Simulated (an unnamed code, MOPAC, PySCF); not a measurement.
Noncovalent pair: HCl (SMILES Cl) (first 2 atoms) with HCl (SMILES Cl); geometry from B3LYP-D3(BJ)/def2-TZVP.
(charge 0, multiplicity 1):
```xyz
4

Cl     0.16152     0.47011     0.07032
H     -0.60972    -0.44580    -0.39279
Cl    -0.69198    -0.98477     3.41716
H     -0.27244    -0.33936     2.38424
```

Counterpoise-corrected where a basis set is named; no monomer relaxation. Rows marked so take none.

Rows in 3-21G, 6-31G* carry no dispersion term and start afresh at each structure (6-31G* with six Cartesian d functions). The state reached by AM1 isn't checked.

Codes used: unnamed code (Gaussian orbitals); MOPAC for AM1 (differences of heats of formation); PySCF for 3-21G rows, 6-31G* rows, the dispersion terms. Values without a source in brackets are computed.

One of these levels gives -49.7 meV for the interaction energy. Name it.
A) B3LYP-D3(BJ)/def2-TZVPPD
B) B3LYP/3-21G (no counterpoise)
C) B3LYP/6-31G* (no counterpoise)
D) AM1

D, AM1. The others give -127.5 (B3LYP/3-21G (no counterpoise)), -71.1 (B3LYP/6-31G* (no counterpoise)), -97.8 (B3LYP-D3(BJ)/def2-TZVPPD)

The unnamed code is a first-principles code.
